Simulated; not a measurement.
# C2H3OS (charge -1): molecular dynamics, part 2 of 2

Purpose: to follow the molecule's vibrations and see whether its bonds hold. The start is relaxed first. Runs: 150 steps of 0.25 fs at constant energy, with velocities drawn for 300 K; 150 steps of 0.5 fs under a Langevin thermostat at 300 K. SMILES of the start: CC(=O)[S-].

RKS PBE0-D4/cc-pVDZ. The steps go on from the part before.

## 7. Run 2

150 steps of 0.5 fs under a Langevin thermostat at 300 K, from the relaxed start.

The input, input.yaml:

```yaml
crystal:
  periodic: [false, false, false]
  atoms:
    - { symbol: C, position_ang: [0.173297, 0.663347, 0.004538] }
    - { symbol: C, position_ang: [-0.071841, -0.853018, 0.076887] }
    - { symbol: O, position_ang: [0.762443, -1.532232, 0.676477] }
    - { symbol: S, position_ang: [-1.524074, -1.394318, -0.70892] }
    - { symbol: H, position_ang: [1.138458, 0.914982, 0.478126] }
    - { symbol: H, position_ang: [-0.642616, 1.199209, 0.516201] }
    - { symbol: H, position_ang: [0.164332, 1.002039, -1.04332] }
total_charge: -1
basis:
  gaussian: { orbitals: cc-pVDZ }
hamiltonian:
  xc: pbe0
  dispersion: d4
md:
  timestep: 0.5
  n_steps: 150
  ensemble: nvt_langevin
  temperature: 300.0
  initial_velocities: maxwell_boltzmann
  seed: 238840
  friction: 0.005
scf:
  lower_state_search: "off"
```

On the command line:

```console
dft run input.yaml --threads 1 --pin off --max-ram 2048MiB --backend cpu --events-out ev --progress --plain --runs-dir out
```

What it wrote, shortened:

```text
Warning: RAYON_NUM_THREADS=1 ignored (pool sized by the plan → 1); use --threads N
[...]
Functional definition: PBE0
[...]
807 factors; integrals over basis functions are off by at most 3.8e-4 eV
[...]
mean field -14998.32472763 eV, -551.1782675109 hartree, gradient 4.0e-6 eV, S^2 0.000000; 0 other end points of the search recorded, 0 dependent functions left out
[...]
reference -14998.32474485 eV, -551.1782681437 hartree; 20, 20 occupied and 55, 55 virtual orbitals, 807 factors
md step     0: t =     0.00 fs  T =   257.1 K  F+E_penalty+E_count = -14998.45275408 eV  E_kin = 0.232668 eV  (14 SCF iters)
[...]
md step    18: t =     9.00 fs  T =   138.7 K  F+E_penalty+E_count = -14998.32720200 eV  E_kin = 0.125508 eV  (16 SCF iters)
[...]
md step    36: t =    18.00 fs  T =   237.7 K  F+E_penalty+E_count = -14998.35968367 eV  E_kin = 0.215043 eV  (21 SCF iters)
[...]
md step    54: t =    27.00 fs  T =   207.6 K  F+E_penalty+E_count = -14998.28355327 eV  E_kin = 0.187813 eV  (22 SCF iters)
[...]
md step    72: t =    36.00 fs  T =   198.1 K  F+E_penalty+E_count = -14998.29536598 eV  E_kin = 0.179219 eV  (21 SCF iters)
md step    73: t =    36.50 fs  T =   207.6 K  F+E_penalty+E_count = -14998.29677431 eV  E_kin = 0.187833 eV  (21 SCF iters)
md step    74: t =    37.00 fs  T =   216.1 K  F+E_penalty+E_count = -14998.29852437 eV  E_kin = 0.195565 eV  (21 SCF iters)
```

## 8. The output, continued: dynamics from the start

Output, continued, shortened:

```text
md step    75: t =    37.50 fs  T =   215.2 K  F+E_penalty+E_count = -14998.29958123 eV  E_kin = 0.194710 eV  (21 SCF iters)
[...]
md step    94: t =    47.00 fs  T =   149.6 K  F+E_penalty+E_count = -14998.26307421 eV  E_kin = 0.135364 eV  (23 SCF iters)
[...]
md step   113: t =    56.50 fs  T =   178.7 K  F+E_penalty+E_count = -14998.27972131 eV  E_kin = 0.161735 eV  (21 SCF iters)
[...]
md step   132: t =    66.00 fs  T =   127.0 K  F+E_penalty+E_count = -14998.26897214 eV  E_kin = 0.114899 eV  (16 SCF iters)
[...]
md step   149: t =    74.50 fs  T =   118.3 K  F+E_penalty+E_count = -14998.25074949 eV  E_kin = 0.107034 eV  (21 SCF iters)
[...]
md step   150: t =    75.00 fs  T =   101.3 K  F+E_penalty+E_count = -14998.23425788 eV  E_kin = 0.091635 eV  (15 SCF iters)
Total energy: -14998.23427453 eV, -551.1749434206 hartree
Atom 0 at     0.344423     0.561976    -0.323121 Å, force     0.942015     1.188179    -0.189015 eV/Å
Atom 1 at    -0.022428    -0.862558     0.091343 Å, force    -2.578015     1.698517    -3.312962 eV/Å
Atom 2 at     0.796666    -1.459863     0.699490 Å, force     2.381615    -2.227289     2.525171 eV/Å
Atom 3 at    -1.541533    -1.415813    -0.628153 Å, force     0.269533    -0.001939     0.534590 eV/Å
Atom 4 at     1.418046     0.638946    -0.657946 Å, force    -0.487951    -0.477981     0.088105 eV/Å
Atom 5 at     0.369178     1.227917     0.563429 Å, force    -0.370900    -0.001040     0.026815 eV/Å
Atom 6 at    -0.266557     1.012945    -1.123588 Å, force    -0.156297    -0.178447     0.327297 eV/Å
Dipole moment:     0.385852     0.581327     0.017805 e Å
Checks for a lower state left out: stability, starts, cluster_reference, orbital_swaps, neighbouring_geometries, increment
```

Wall time 4.6 min (1 thread of Arm Neoverse V1, shared host); peak memory 0.13 GiB.

## 9. The trajectory

The trajectory, every 8 steps (energies from step 0):

```csv
time (fs),T (K),potential energy change (meV/atom)
0.0,257,0.0
4.0,165,12.9
8.0,115,19.7
12.0,180,14.6
16.0,205,13.0
20.0,259,14.6
24.0,191,27.3
28.0,231,22.5
32.0,345,9.1
36.0,198,22.5
40.0,224,20.3
44.0,161,25.0
48.0,167,25.2
52.0,239,15.8
56.0,164,26.7
60.0,246,14.6
64.0,153,23.9
68.0,198,17.6
72.0,205,15.1
75.0,101,31.2
```

time (fs), T (K) and a bar:
```
      0.0        257 ####################
      3.5        166 #########
      6.5        117 ##
     10.0        153 #######
     13.0        178 ##########
     16.5        216 ###############
     19.5        263 #####################
     23.0        205 ##############
     26.0        191 ############
     29.5        288 #########################
     32.5        329 ##############################
     36.0        198 #############
     39.0        232 #################
     42.5        218 ###############
     45.5        140 #####
     49.0        188 ###########
     52.0        239 ##################
     55.5        145 ######
     58.5        232 #################
     62.0        213 ###############
     65.0        117 ##
     68.5        215 ###############
     71.5        227 #################
     75.0        101
```

## 10. Snapshots as a file

Extended XYZ, with forces in eV/Å:

```xyz
7
time_fs=9.5 T=146 dE=0.1174
C     0.222    0.664   -0.040   -1.682   -0.064   -0.614
C    -0.090   -0.859    0.091    1.406    0.462    0.116
O     0.777   -1.515    0.672   -0.316   -0.384    0.121
S    -1.537   -1.404   -0.690   -0.074    0.075    0.144
H     1.207    1.045    0.267    0.108   -0.428    0.299
H    -0.607    1.196    0.485    0.462    0.045   -0.146
H     0.061    0.874   -1.112    0.095    0.294    0.080
7
time_fs=19.0 T=249 dE=0.0958
C     0.210    0.664   -0.099   -0.275    0.901    0.157
C    -0.049   -0.819    0.101   -1.342   -0.760   -0.743
O     0.787   -1.507    0.676    0.223    0.215    0.256
S    -1.546   -1.408   -0.661    0.581    0.322    0.442
H     1.260    0.837    0.157    0.273    0.322    0.144
H    -0.454    1.382    0.474    0.474   -0.900   -0.183
H     0.033    0.934   -1.151    0.066   -0.100   -0.073
7
time_fs=28.0 T=231 dE=0.1578
C     0.229    0.675   -0.164    0.117   -0.047    0.663
C    -0.065   -0.817    0.055    1.180   -1.470    1.101
O     0.798   -1.501    0.692   -1.552    1.629   -1.161
S    -1.531   -1.407   -0.627   -0.198    0.005   -0.059
H     1.294    0.742    0.018    0.833    0.336    0.086
H    -0.249    1.356    0.602   -0.007   -0.595   -0.780
H     0.036    0.983   -1.201   -0.373    0.141    0.152
7
time_fs=37.5 T=215 dE=0.1532
C     0.309    0.668   -0.207   -1.609   -0.676    0.023
C    -0.038   -0.862    0.029   -1.232    2.692   -1.643
O     0.759   -1.462    0.675    2.487   -1.984    1.973
S    -1.525   -1.418   -0.599   -0.792   -0.139   -0.408
H     1.379    0.829   -0.150    0.605    0.142    0.033
H    -0.212    1.192    0.615    0.271    0.122    0.121
H    -0.157    1.078   -1.118    0.270   -0.158   -0.098
7
time_fs=47.0 T=150 dE=0.1897
C     0.335    0.626   -0.237   -0.845    1.127   -0.851
C    -0.022   -0.816   -0.029    1.658   -2.435    2.180
O     0.785   -1.478    0.707   -1.234    1.358   -1.586
S    -1.540   -1.427   -0.583    0.017    0.391   -0.329
H     1.394    0.895   -0.304    0.399   -0.480   -0.018
H    -0.035    1.142    0.650   -0.164    0.305    0.461
H    -0.210    1.101   -1.082    0.170   -0.267    0.143
7
time_fs=56.0 T=164 dE=0.1871
C     0.331    0.640   -0.269    0.844   -0.707   -0.819
C     0.035   -0.863    0.009   -3.556    1.929   -1.786
O     0.779   -1.461    0.710    2.624   -1.841    1.886
S    -1.554   -1.421   -0.587    0.759    0.256    0.011
H     1.446    0.735   -0.436   -0.735    0.069   -0.122
H     0.147    1.169    0.666   -0.325    0.370    0.273
H    -0.274    1.035   -1.119    0.388   -0.077    0.557
7
time_fs=65.5 T=123 dE=0.1871
C     0.350    0.618   -0.298   -0.109   -0.818   -0.832
C    -0.047   -0.868    0.016    2.623   -0.461    1.992
O     0.833   -1.477    0.740   -2.567    1.303   -1.999
S    -1.554   -1.414   -0.606    0.126   -0.116    0.092
H     1.437    0.582   -0.592   -0.730    0.355    0.245
H     0.205    1.252    0.586    0.210   -0.025    0.296
H    -0.294    1.051   -1.100    0.448   -0.238    0.206
7
time_fs=75.0 T=101 dE=0.2185
C     0.344    0.562   -0.323    0.942    1.188   -0.189
C    -0.022   -0.863    0.091   -2.578    1.698   -3.313
O     0.797   -1.460    0.700    2.382   -2.227    2.525
S    -1.542   -1.416   -0.628    0.270   -0.002    0.535
H     1.418    0.639   -0.658   -0.488   -0.478    0.088
H     0.369    1.228    0.563   -0.371   -0.001    0.027
H    -0.267    1.013   -1.124   -0.156   -0.178    0.327
```

On run 2: Against a set 300 K the second half averages 192 K with a spread of 40 K; 21 meV/atom has gone into potential energy, and a thermostat that acts over some 200 fs has not made it up in 75 fs. The bonding pattern survives the run.

## 11. Outcome

What follows sums up all 2 parts.

```
                                 quantity                                    value
                  relaxation of the start                  7 moves, 0.063 eV lower
                            run 1: length                     150 steps of 0.25 fs
  run 1: temperature, first and last step                            300 and 219 K
          run 1: temperature, second half             mean 149 K, from 60 to 222 K
     run 1: potential energy, second half  +14 meV/atom from this run's first step
run 1: largest change of the total energy                            0.06 meV/atom
            run 1: bonds formed or broken                                        0
                            run 2: length                      150 steps of 0.5 fs
  run 2: temperature, first and last step                            257 and 101 K
          run 2: temperature, second half            mean 192 K, from 101 to 246 K
     run 2: potential energy, second half  +21 meV/atom from this run's first step
            run 2: bonds formed or broken                                        0
```

**Reading.** Mean temperatures of the second halves: 149 K, 192 K. No bond formed or broke in any run. A run of 75 fs with 7 atoms shows the motion but fixes no equilibrium value. The nuclei move classically, without zero-point motion, which matters most for hydrogen.
